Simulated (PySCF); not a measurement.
# C2H4O (acetaldehyde) at 6 levels

Aim: a comparison of 6 runs (HF/STO-3G, B3LYP/def2-SVPD, CAM-B3LYP/def2-SVPD, M06-2X/def2-SVPD, wB97M-V/def2-SVPD, CCSD(T)/def2-SVPD) of C2H4O (acetaldehyde). Input form: a Python script.

The calculation is run with PySCF 2.14.0.

2 further runs of the same task are left out: 2 set aside as unsound or not needed. Runs told in other sessions of the task aren't counted.

## 1. Starting point

C2H4O has 7 atoms, charge 0, and is taken as a singlet. As SMILES, `CC=O`. Geometry: relaxed at GFN2-xTB.

Bond lengths: C1–C2 1.499 Å, C2–O3 1.198 Å, C1–H4 1.089 Å, C1–H5 1.089 Å, C1–H6 1.085 Å, C2–H7 1.108 Å. Angles: C1–C2–O3 124.8°, C1–C2–H7 114.6°, O3–C2–H7 120.6°, C2–C1–H4 108.9°, C2–C1–H5 109.3°, C2–C1–H6 111.9°, H4–C1–H5 107.0°, H4–C1–H6 109.7°, H5–C1–H6 110.0°.

## 2. A single-point energy at HF/STO-3G (run 1)

Contents of geometry.xyz:

```xyz
7
C2H4O
C     -0.508020     0.328100    -0.228290
C      0.673160    -0.419700     0.312500
O      1.208210    -1.341800    -0.233890
H     -1.346990    -0.359890    -0.325590
H     -0.276690     0.690390    -1.228750
H     -0.789060     1.158230     0.410870
H      1.039390    -0.055330     1.293150
```

Contents of calc.py:

```python
from pyscf import gto, scf

mol = gto.Mole()
mol.atom = 'geometry.xyz'
mol.basis = 'sto-3g'
mol.max_memory = 1860
mol.verbose = 3
mol.build()

myscf = scf.RHF(mol)
myscf.conv_tol = 1e-10
myscf.kernel()
if not myscf.converged:
    myscf = myscf.newton().run(myscf.mo_coeff, myscf.mo_occ)

e_tot = myscf.e_tot
print('Final energy', e_tot)
```

Run with:

```bash
$ OMP_NUM_THREADS=1 python calc.py
```

The program printed:

```text
converged SCF energy = -150.941752655315
Final energy -150.94175265531518
```

It took 0.5 s on 1 thread of Arm Neoverse V2, shared host; peak memory 0.098 GiB.

## 3. The energy at B3LYP/def2-SVPD (run 2)

Contents of mol.xyz:

```xyz
7
C2H4O
C     -0.508020     0.328100    -0.228290
C      0.673160    -0.419700     0.312500
O      1.208210    -1.341800    -0.233890
H     -1.346990    -0.359890    -0.325590
H     -0.276690     0.690390    -1.228750
H     -0.789060     1.158230     0.410870
H      1.039390    -0.055330     1.293150
```

Contents of run.py:

```python
from pyscf import gto, dft

system = gto.M(
    atom='mol.xyz',
    verbose=3,
    charge=0,
    basis='def2-svpd',
    max_memory=1860,
)

myscf = dft.RKS(system, xc='b3lyp')
myscf.grids.level = 5
myscf.conv_tol = 1e-10
myscf.kernel()
if not myscf.converged:
    myscf = myscf.newton().run(myscf.mo_coeff, myscf.mo_occ)

e_tot = myscf.e_tot
print(f'total energy: {e_tot:.8f} hartree')
```

Run with:

```bash
$ OMP_NUM_THREADS=1 python run.py
```

The program printed:

```text
converged SCF energy = -153.727540403989
total energy: -153.72754040 hartree
```

Run time: 14 s. Hardware: 1 thread of Arm Neoverse V2, shared host; peak memory 0.46 GiB.

Runs 3 to 4 aren't shown in full; the table further down has their settings and results.

## 4. A single-point energy at wB97M-V/def2-SVPD (run 5)

Contents of input.py:

```python
from pyscf import gto, dft

system = gto.M(
    atom='''
C     -0.960019     0.620019    -0.431406
C      1.272088    -0.793118     0.590539
O      2.283186    -2.535635    -0.441988
H     -2.545442    -0.680094    -0.615276
H     -0.522868     1.304648    -2.322001
H     -1.491107     2.188737     0.776432
H      1.964162    -0.104559     2.443699
''',
    basis='def2-svpd',
    charge=0,
    verbose=4,
    unit='bohr',
    max_memory=1860,
)

ks = dft.RKS(system)
ks.xc = 'wb97m-v'
ks.nlcgrids.level = 1
ks.grids.level = 5
ks.conv_tol = 1e-10
ks.kernel()
if not ks.converged:
    ks = ks.newton().run(ks.mo_coeff, ks.mo_occ)

energy = ks.e_tot
print('E = %.10f Eh' % energy)
```

Run with:

```bash
$ OMP_NUM_THREADS=1 python input.py
```

The program printed:

```text
PySCF version 2.14.0

[... 87 lines left out ...]
converged SCF energy = -153.654184356062
E = -153.6541843561 Eh
```

It took 61 s on 1 thread of Arm Neoverse V2, shared host; peak memory 0.51 GiB.

## 5. The energy at CCSD(T)/def2-SVPD (run 6)

Contents of run.py:

```python
from pyscf import gto, cc

mol = gto.Mole()
mol.atom = '''
C   -0.508020   0.328100  -0.228290
C    0.673160  -0.419700   0.312500
O    1.208210  -1.341800  -0.233890
H   -1.346990  -0.359890  -0.325590
H   -0.276690   0.690390  -1.228750
H   -0.789060   1.158230   0.410870
H    1.039390  -0.055330   1.293150
'''
mol.spin = 0
mol.basis = 'def2-svpd'
mol.charge = 0
mol.max_memory = 1860
mol.verbose = 3
mol.build()

mf = mol.RHF()
mf.conv_tol = 1e-10
mf.kernel()
if not mf.converged:
    mf = mf.newton().run(mf.mo_coeff, mf.mo_occ)

mycc = cc.CCSD(mf, frozen=3)
mycc.kernel()
e_t = mycc.ccsd_t()
e_tot = mycc.e_tot + e_t
print('Final energy', e_tot)
```

Run with:

```bash
$ OMP_NUM_THREADS=1 python run.py
```

The program printed:

```text
converged SCF energy = -152.808407444786
E(CCSD) = -153.3101798881854  E_corr = -0.5017724433994318
CCSD(T) correction = -0.0170411400531906
Final energy -153.3272210282386
```

Run time: 31 s. Hardware: 1 thread of Arm Neoverse V2, shared host; peak memory 0.56 GiB.

## 6. The series

```csv
run,level,integration grid,nlc grid,energy (Eh),dipole moment (D) of the reference,HOMO energy (eV),LUMO energy (eV),wall time
1,HF/STO-3G,–,–,-150.941753,1.73,-9.13,8.06,0.5 s
2,B3LYP/def2-SVPD,5,–,-153.727540,2.81,-7.36,-1.25,14 s
3,CAM-B3LYP/def2-SVPD,5,–,-153.652114,2.89,-9.07,0.26,18 s
4,M06-2X/def2-SVPD,5,–,-153.646497,2.84,-9.14,0.20,29 s
5,wB97M-V/def2-SVPD,5,1,-153.654184,2.84,-10.02,1.35,61 s
6,CCSD(T)/def2-SVPD,–,–,-153.327221,3.19,-11.65,2.64,31 s
```

## 7. Summary of results

| quantity | value |
| --- | --- |
| run 6: total energy | -153.32722 Eh |
| run 6: dipole moment (Hartree–Fock density) | 3.19 D |
| run 6: HOMO energy (Hartree–Fock orbitals) | -11.65 eV |
| run 6: LUMO energy (Hartree–Fock orbitals) | 2.64 eV |
| run 6: HOMO–LUMO gap (Hartree–Fock orbitals) | 14.30 eV |
| run 6: correlation energy (3 core orbitals frozen) | -518.8 mEh |
| run 6: (T) correction | -17.04 mEh |
| run 6: T1 diagnostic | 0.015 |

Over runs 1, 2, 3, 4, 5 the dipole moment (its size) runs from 1.73 D (HF/STO-3G) to 2.89 D (CAM-B3LYP/def2-SVPD). The two ends differ in method and basis. Over runs 1, 2, 3, 4, 5 the HOMO–LUMO gap runs from 6.11 eV (B3LYP/def2-SVPD) to 17.19 eV (HF/STO-3G). Totals of different functionals can't be ranked against each other. In run 1 the basis is minimal, so the values are rough. All runs together took 2.6 min, the longest 61 s.
